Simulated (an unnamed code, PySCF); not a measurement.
System: difluoro(dihydroxy)silane, sum formula H2SiO2F2 (charge 0, singlet). SMILES: O[Si](O)(F)F
Structure (B3LYP-D3(BJ)/def2-TZVP (unnamed code) minimum search):
```
Si
F 1 1.5802
F 1 1.5881 2 105.58
O 1 1.6130 2 107.11 3 -119.73
H 4 0.9598 1 119.41 2 -160.77
O 1 1.6206 2 112.38 3 119.33
H 6 0.9603 1 119.93 2 -73.62
```
Charge 0, spin multiplicity 1.


Property: enthalpy of formation at 298 K (from the atomisation energy, B3LYP-D3(BJ)/def2-TZVP harmonic zero-point and thermal terms from PySCF, and the atoms' enthalpies of formation in the G2/97 table, which holds older values for B and Si; no spin-orbit terms, and no core term in the frozen-core levels), in kcal/mol. Cores are frozen in the correlated levels unless marked. Open shells are spin-unrestricted. Spin-orbit coupling is left out. No relativistic terms. The coupled-cluster limit lacks core correlation, which all-electron functionals hold. CBS marks a two-point X^-3 extrapolation of the correlation energy; Hartree-Fock from the larger set (for Q and 5 zeta extrapolated as (X+1)exp(-9√X)).

| level | program | enthalpy of formation at 298 K (kcal/mol) |
|---|---|---|
| HF/cc-pV(D+d)Z | unnamed code | -102.6 |
| PBE-D4/def2-TZVPD | unnamed code + dftd4 | -355.2 |
| BLYP/def2-TZVPD | unnamed code | -337.3 |
| PBE0/STO-3G | unnamed code | -234.0 |
| PBE0/def2-SVP | unnamed code | -315.3 |
| LC-wPBE-D4/def2-TZVPD | unnamed code + dftd4 | -347.4 |
| B2GP-PLYP-D3(BJ)/def2-TZVPD | unnamed code + dftd3 | -341.6 |

**Question.** Predict the CCSD(T)/CBS(cc-pV(Q+d)Z,cc-pV(5+d)Z) result (unnamed code).

**Answer.** -358.8 kcal/mol
